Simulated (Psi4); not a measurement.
# C6H12 (cyclohexane) at r2SCAN/6-31G(d) (spherical functions)

Aim: the energy change on altering one bond length of C6H12 (cyclohexane) at r2SCAN/6-31G* (spherical functions), from 2 runs. 

The results are computed with Psi4 1.11.

## 1. The molecule

The species is C6H12 (18 atoms), meant as a singlet with charge 0. As SMILES, `C1CCCCC1`. The shape is that of a PBE0-D4/def2-TZVP optimisation. This is one conformer, not always the lowest.

Some bond lengths: C1–C2 1.523 Å, C2–C3 1.523 Å, C3–C4 1.523 Å, C4–C5 1.523 Å, C1–C6 1.523 Å, C5–C6 1.523 Å, C1–H7 1.098 Å, C1–H8 1.094 Å, C2–H9 1.094 Å, C2–H10 1.098 Å, C3–H11 1.098 Å, C3–H12 1.094 Å, C4–H13 1.094 Å, C4–H14 1.098 Å, C5–H15 1.094 Å, C5–H16 1.098 Å. Some angles: C1–C2–C3 111.4°, C2–C1–C6 111.3°, C2–C3–C4 111.4°, C3–C4–C5 111.3°, C4–C5–C6 111.4°, C1–C6–C5 111.4°, C1–C2–H9 110.3°, C1–C2–H10 109.1°, C3–C2–H9 110.3°, C3–C2–H10 109.1°.

## 2. A single-point energy at r2SCAN/6-31G(d) (spherical functions)

Contents of c6h12.py:

```python
import psi4

psi4.set_memory('2200 MB')
psi4.set_num_threads(1)
psi4.set_output_file('c6h12.out', False)

m = psi4.geometry("""
0 1
C
C 1 1.522984
C 2 1.522974 1 111.3531
C 3 1.522986 2 111.3529 1 -55.07472
C 4 1.522984 3 111.34774 2 55.07173
C 5 1.522974 4 111.3531 3 -55.07183
H 1 1.097596 2 109.0952 3 -65.39161
H 1 1.094251 7 106.47732 6 -119.08179
H 2 1.094242 3 110.34655 4 -177.97446
H 2 1.097603 9 106.48215 3 118.25908
H 3 1.097604 2 109.08868 9 -57.52447
H 3 1.094241 11 106.48272 4 119.08312
H 4 1.094251 5 110.3443 6 -177.96199
H 4 1.097596 13 106.47732 5 118.26297
H 5 1.094242 6 110.34655 1 177.97446
H 5 1.097603 15 106.48215 6 -118.25908
H 6 1.097604 5 109.08868 15 57.52447
H 6 1.094241 17 106.48272 1 -119.08312
units angstrom
symmetry c1
""")

psi4.set_options({
    'basis': '6-31G*',
    'reference': 'rks',
    'puream': True,
    'e_convergence': 1e-09,
    'd_convergence': 1e-08,
    'scf_type': 'pk',
    'dft_radial_points': 99,
    'dft_spherical_points': 590,
})

e, wfn = psi4.energy("r2scan", molecule=m, return_wfn=True)
psi4.oeprop(wfn, "MAYER_INDICES", "LOWDIN_CHARGES", "QUADRUPOLE")
print(f'r2scan energy: {e:.10f} Eh')
```

Started as:

```bash
$ python c6h12.py
```

c6h12.out:

```text
[...]
  Running in c1 symmetry.
[...]
  Nuclear repulsion =  256.997833298386126
[...]
  Multiplicity = 1
[...]
  Nalpha       = 24
  Nbeta        = 24
[...]
    Number of basis functions: 108
[...]
   @RKS iter   1:  -235.15411602933608    2.09425e-02   9.29023e-03 ADIIS/DIIS
[...]
   @RKS iter  10:  -235.71454353042947   -2.81375e-12   7.71649e-10 DIIS
[...]
    Orbital Energies [Eh]
    ---------------------
    Doubly Occupied:
       1A    -10.025755     2A    -10.025738     3A    -10.025738
       4A    -10.025652     5A    -10.025652     6A    -10.025567
       7A     -0.791181     8A     -0.701228     9A     -0.701224
      10A     -0.567016    11A     -0.567011    12A     -0.511351
      13A     -0.443163    14A     -0.402943    15A     -0.398026
      16A     -0.398016    17A     -0.340624    18A     -0.340622
      19A     -0.335712    20A     -0.302488    21A     -0.302473
      22A     -0.277246    23A     -0.260529    24A     -0.260527
[...]
  @RKS Final Energy:  -235.71454353042947
   => Energetics <=
    Nuclear Repulsion Energy =            256.9978332983861264
    One-Electron Energy =                -825.1038228996189900
    Two-Electron Energy =                 369.3923145199628379
    DFT Exchange-Correlation Energy =     -37.0008684491594479
    Empirical Dispersion Energy =           0.0000000000000000
    VV10 Nonlocal Energy =                  0.0000000000000000
    Total Energy =                       -235.7145435304294665
[...]
 Multipole Moments:
 ------------------------------------------------------------------------------------
     Multipole            Electronic (a.u.)      Nuclear  (a.u.)        Total (a.u.)
 ------------------------------------------------------------------------------------
 L = 1.  Multiply by 2.5417464519 to convert [e a0] to [Debye]
 Dipole X            :         -0.0000003            0.0000003            0.0000000
 Dipole Y            :          0.0000001           -0.0000001            0.0000000
 Dipole Z            :          0.0000002           -0.0000002           -0.0000000
 Magnitude           :                                                    0.0000000
 L = 2.  Multiply by 1.3450342976 to convert [e a0^2] to [Debye ang]
 Quadrupole XX       :       -125.8004135           96.4780285          -29.3223850
 Quadrupole XY       :        -67.7498147           67.6137540           -0.1360607
[...]
```

On the terminal:

```text
r2scan energy: -235.7145435304 Eh
```

Wall time 2.3 min (1 thread of AMD EPYC 7R43 (Zen 3), shared host); peak memory 1.1 GiB.

## 3. The distorted shape: energy and forces at r2SCAN/6-31G(d) (spherical functions)

Contents of c6h12.json:

```json
{
  "schema_name": "qcschema_input",
  "schema_version": 1,
  "molecule": {
    "schema_name": "qcschema_molecule",
    "schema_version": 2,
    "symbols": ["C", "C", "C", "C", "C", "C", "H", "H", "H", "H", "H", "H", "H", "H", "H", "H", "H", "H"],
    "geometry": [-1.3451354, 2.32156823, -0.68212499, 1.34298111, 2.57855208, 0.31336383, 2.69320933, 0.03724839, 0.35299139, 1.2037272, -1.917541, 1.85075052, -1.48438932, -2.17452486, 0.8552617, -2.83461753, 0.36677883, 0.81563414, -1.27905168, 1.74455925, -2.67331051, -2.30781858, 4.15099319, -0.63325667, 2.40461035, 3.9390793, -0.82583866, 1.28239649, 3.34459036, 2.23993962, 2.99958117, -0.83811243, -2.17894871, 4.5956911, 0.24602533, 1.13582934, 2.16641038, -3.74696597, 1.80188221, 1.13764347, -1.34053203, 3.84193604, -2.54601856, -3.53505208, 1.9944642, -1.4238047, -2.94056314, -1.07131409, -3.07028528, 1.04012605, 2.76326147, -4.73709931, 0.15800189, 0.0327962],
    "molecular_charge": 0,
    "molecular_multiplicity": 1,
    "fix_symmetry": "c1",
    "fix_com": true,
    "fix_orientation": true
  },
  "driver": "gradient",
  "model": {
    "method": "r2scan",
    "basis": "6-31G*"
  },
  "keywords": {
    "puream": true,
    "e_convergence": 1e-09,
    "d_convergence": 1e-08,
    "scf_type": "pk",
    "dft_radial_points": 99,
    "dft_spherical_points": 590
  }
}
```

Started as:

```bash
$ psi4 --qcschema c6h12.json -n 1 --memory 2200MB
```

stdout (excerpt; [...] marks lines left out):

```text
[...]
  Running in c1 symmetry.
[...]
  Nuclear repulsion =  255.719805374676696
[...]
  Multiplicity = 1
[...]
  Nalpha       = 24
  Nbeta        = 24
[...]
    Number of basis functions: 108
[...]
   @RKS iter   1:  -235.10319142735972   -3.33436e-02   9.36283e-03 ADIIS/DIIS
[...]
   @RKS iter  12:  -235.68064531848970   -1.47793e-12   3.26815e-09 DIIS
[...]
  @RKS Final Energy:  -235.68064531848970
   => Energetics <=
    Nuclear Repulsion Energy =            255.7198053746766959
    One-Electron Energy =                -822.4919173076299330
    Two-Electron Energy =                 367.9962790182590311
    DFT Exchange-Correlation Energy =     -36.9048124037954324
    Empirical Dispersion Energy =           0.0000000000000000
    VV10 Nonlocal Energy =                  0.0000000000000000
    Total Energy =                       -235.6806453184896952
[...]
 Multipole Moments:
[...]
  -Total Gradient:
     Atom            X                  Y                   Z
    ------   -----------------  -----------------  -----------------
       1        0.001707311996    -0.001913529859     0.002191203534
       2       -0.002016157359     0.001380695551     0.007640764244
       3       -0.007769863712     0.021244769322     0.061403826186
       4       -0.001951910629     0.003704238581     0.006858695319
       5        0.001843627752     0.002756184443     0.000607440298
       6        0.002242202811    -0.000533802948    -0.001341655404
       7       -0.000861535178     0.000991487555     0.002595572394
       8        0.001584279917    -0.003062720823    -0.000362134451
       9       -0.001611270234    -0.002089393604     0.001360161105
      10       -0.000606118898     0.000281469649    -0.004173087413
      11        0.009237629260    -0.026599617091    -0.076937054513
      12       -0.003950732007     0.001775004300     0.004833280179
[...]
```

Run time: 2.9 min. Hardware: 1 thread of AMD EPYC 7R43 (Zen 3), shared host; peak memory 1 GiB.

## 4. What came out

At r2SCAN/6-31G* (spherical functions):

| quantity | value |
| --- | --- |
| first shape: total energy | -235.71454 Eh |
| first shape: dipole moment | 0.00 D |
| first shape: HOMO energy | -7.09 eV |
| first shape: LUMO energy | 2.25 eV |
| first shape: HOMO–LUMO gap | 9.34 eV |
| distorted shape: total energy | -235.68065 Eh |
| distorted shape: dipole moment | 0.44 D |
| distorted shape: HOMO energy | -7.14 eV |
| distorted shape: LUMO energy | 1.13 eV |
| distorted shape: HOMO–LUMO gap | 8.28 eV |
| distorted shape: largest force on an atom | 4.213 eV/Å |
| energy change with the C3–H11 bond stretched from 1.098 to 1.427 Å | 0.922 eV |

**Reading.** With the C3–H11 bond stretched from 1.098 to 1.427 Å the energy rises by 0.92 eV (89.0 kJ/mol). The first shape isn't relaxed at this level, so the change isn't measured from a minimum.
